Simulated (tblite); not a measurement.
Species: C5H9N.
Atom-mapped SMILES: `[H]/[N:6]=[C:4](\[CH2:3][CH:2]=[CH2:1])[CH3:5]` (hydrogens: H7, H8 on C1; H9 on C2; H10, H11 on C3; H12, H13, H14 on C5; H15 on N6)

Computed with GFN2-xTB (tblite), gas phase: Langevin dynamics at 200 K from the optimised GFN2-xTB geometry, time step 0.5 fs, friction 0.01 fs⁻¹, 2000 steps.

Start geometry:
```
atom  x, y, z in Å
C1      1.717   -1.430    0.446
C2      1.196   -0.271    0.803
C3      0.624    0.727   -0.158
C4     -0.883    0.781    0.030
C5     -1.646   -0.324   -0.626
N6     -1.510    1.643    0.693
H7      2.101   -2.130    1.168
H8      1.790   -1.724   -0.589
H9      1.131    0.004    1.848
H10     1.051    1.713    0.041
H11     0.856    0.434   -1.183
H12    -2.688   -0.281   -0.325
H13    -1.219   -1.286   -0.351
H14    -1.581   -0.221   -1.708
H15    -0.941    2.372    1.119
```

The statistics below take the 31 frames saved every 25 fs from 250 to 1000 fs; their kinetic temperature (all 3N coordinates) averages 218 K.

**Question.** Give the mean, spread and extremes of the bond lengths.

**Answer.** 
```csv
bond,start (Å),mean (Å),standard deviation (Å),shortest (Å),longest (Å)
C1=C2,1.320,1.319,0.017,1.287,1.347
C2–C3,1.498,1.504,0.024,1.458,1.568
C3–C4,1.519,1.526,0.027,1.487,1.588
C4–C5,1.494,1.491,0.025,1.442,1.532
C4=N6,1.256,1.256,0.015,1.221,1.283
C1–H7,1.077,1.079,0.013,1.051,1.110
C1–H8,1.078,1.079,0.023,1.031,1.121
C2–H9,1.083,1.088,0.031,1.026,1.165
C3–H10,1.094,1.098,0.016,1.064,1.134
C3–H11,1.091,1.091,0.021,1.055,1.146
C5–H12,1.086,1.087,0.019,1.051,1.120
C5–H13,1.088,1.093,0.020,1.059,1.136
C5–H14,1.089,1.094,0.026,1.050,1.155
N6–H15,1.018,1.020,0.027,0.968,1.074
```

**Question.** Give the same statistics for bond angles, one of each kind among heavy atoms.

**Answer.** 
| angle | start (°) | mean (°) | standard deviation (°) | smallest (°) | largest (°) |
| --- | --- | --- | --- | --- | --- |
| C1–C2–C3 | 124.2 | 124.2 | 3.0 | 118.8 | 131.0 |
| C2–C3–C4 | 108.8 | 110.0 | 4.4 | 100.3 | 117.9 |
| C3–C4–C5 | 115.2 | 115.4 | 3.2 | 107.4 | 121.5 |
| C3–C4–N6 | 125.8 | 125.5 | 2.7 | 120.5 | 131.2 |
| C5–C4–N6 | 119.0 | 118.8 | 3.6 | 110.0 | 128.8 |

**Question.** How widely does the potential energy scatter, against a harmonic estimate?

**Answer.** Mean 0.36 eV above the start, standard deviation 0.077 eV, range 0.25 to 0.54 eV. For 39 classical harmonic modes at 200 K the canonical values are 39kT/2 = 0.34 eV and kT·√(39/2) = 0.076 eV.

The run is classical and short, so these are rough statistics of one trajectory.

What follows is the cost of the whole dynamics run. Hardware: an AMD EPYC 9R45 with one thread (shared host). Cost: 5.4 s, 0.18 GiB resident at most.
